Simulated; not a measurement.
fcc Al: surface energy of the (100) face by level of theory

No measured value is used here.

| level (code) | value (J/m²) |
|---|---|
| LDA | 1.10 |
| PBE | 0.93 |
| PBEsol | 1.08 |
| r²SCAN | 1.08 |
| HSE06 | 0.98 |

Computed faces are unreconstructed. The slabs have eight layers for LDA and r²SCAN and six for the others; thin Al slabs show quantum size effects, so small differences between levels may come from thickness. HSE06: exact exchange on metals is sensitive to the k mesh and can open a false gap. Values are at the level's own relaxed cell; HSE06 at the r²SCAN cell. The program's density-functional and Hartree–Fock values are scalar-relativistic unless marked +SOC, with PAW data made under PBE.

The program is a first-principles code.
